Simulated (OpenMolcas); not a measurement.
# CH4MgO (SMILES [CH3][Mg][OH]) at HF/cc-pVDZ (RICD fitting, fitting threshold 1e-06, thermostat Nose-Hoover, time step au 41.3)

Aim: a short trajectory of CH4MgO. 

Program for the calculation: OpenMolcas 26.06.

3 further runs of the same task are left out: 1 that didn't finish, 2 set aside as unsound or not needed.

## (1) Starting point

CH4MgO: 7 atoms, total charge 0, spin state singlet. As SMILES, `[CH3][Mg][OH]`. Geometry: a GFN2-xTB relaxation, a rough one for these elements and not checked as a minimum. The run starts from this shape.

Bond lengths: C1–Mg2 2.068 Å, Mg2–O3 1.696 Å, C1–H4 1.083 Å, C1–H5 1.084 Å, C1–H6 1.083 Å, O3–H7 0.949 Å. Angles: C1–Mg2–O3 131.3°, Mg2–C1–H4 109.0°, Mg2–C1–H5 110.5°, Mg2–C1–H6 108.0°, Mg2–O3–H7 177.1°, H4–C1–H5 109.9°, H4–C1–H6 109.5°, H5–C1–H6 110.0°.

## (2) A short trajectory at HF/cc-pVDZ (RICD fitting, fitting threshold 1e-06, thermostat Nose-Hoover, time step au 41.3)

File run.inp:

```
&GATEWAY
 Coord
 7
 angstrom
 C       -0.997590       0.643510      -0.333450
 Mg       0.864330      -0.233060      -0.537820
 O        1.799790      -1.139590       0.548190
 H       -1.760980      -0.107540      -0.495890
 H       -1.117220       1.450670      -1.046420
 H       -1.077040       1.026930       0.676130
 H        2.288700      -1.640930       1.189260
 Basis=cc-pVDZ
 Group=NoSym
 RICD
 CDThreshold=1e-06
>>> EXPORT MOLCAS_MAXITER=20
>>> Do While

&SEWARD

&SCF
 PrOrbitals=0

&ALASKA

&DYNAMIX
 VelVer
 DT=41.3
 Velo=3
 Ther=2
 Temp=500
>>> EndDo
```

On the command line:

```sh
$ export MOLCAS_MEM=800
$ pymolcas run.inp > run.log
```

Log:

```text
--- Start Module: gateway ---
[...]
--- Stop Module: gateway /rc=_RC_ALL_IS_WELL_ ---
[...]
      Basis functions           66
[...]
       Convergence after  11 Iterations
[...]
::    Total SCF energy                               -314.6823479574
[...]
      Total spin, S                                     0.0000000000
[...]
      Total electronic charge=   30.000000
      Total            charge=   -0.000000
[...]
      Dipole Moment (debye):
      Origin of the operator (angstrom)=    0.6404   -0.2742   -0.1394
                   X=  1.8008E+00               Y=  4.3373E-02               Z= -2.4639E+00           Total=  3.0521E+00
      Quadrupole Moment (debye*angstrom):
[...]
 *              Molecular gradients               *
 **************************************************
  Irreducible representation: a
 ------------------------------------------------------------------------------------------
                              X                       Y                       Z
 ------------------------------------------------------------------------------------------
  C1               -8.34305582529105E-03   -2.46811480365206E-03    1.58030236064909E-02
  MG2               2.16369045885041E-02   -1.31084040916458E-02    5.07397373358121E-03
  O3               -3.71821009017061E-02    3.09087569838802E-02   -2.99066238873502E-02
  H4                7.75934512671128E-03    3.41542140027418E-03    1.40426371482272E-03
  H5                9.30648992731020E-03   -7.44255708710728E-03    2.35335282541982E-03
  H6               -4.13740135849494E-05   -3.01073499757143E-03   -6.99771565878970E-03
  H7                6.86379109805113E-03   -8.29436740421885E-03    1.22697256658508E-02
 ------------------------------------------------------------------------------------------
[...]
--- Start Module: alaska ---
--- Stop Module: alaska /rc=_RC_ALL_IS_WELL_ ---
--- Start Module: dynamix ---
[...]
--- Stop Module: dynamix /rc=_RC_ALL_IS_WELL_ ---
[...]
```

Wall time 46 s (1 thread of Arm Neoverse V1, shared host).

Step by step:

```
step  potential energy change (eV)
   0                        0.0000
   1                        0.0662
   2                        0.1584
   3                        0.1876
   4                        0.1769
   5                        0.1875
   6                        0.2144
   7                        0.2070
   8                        0.1295
   9                        0.0037
  10                       -0.0954
  11                       -0.1079
  12                       -0.0652
  13                       -0.0408
  14                       -0.0203
  15                        0.0403
  16                        0.1174
  17                        0.1640
  18                        0.1534
  19                        0.0855
```

## (3) Outcome

Level: HF/cc-pVDZ (RICD fitting, fitting threshold 1e-06, thermostat Nose-Hoover, time step au 41.3).

| quantity | value |
| --- | --- |
| potential energy of the last frame | -314.67920 Eh |

What this shows: Mulliken charges run from -0.74 on O3 to +0.87 on Mg2; they depend strongly on the basis.
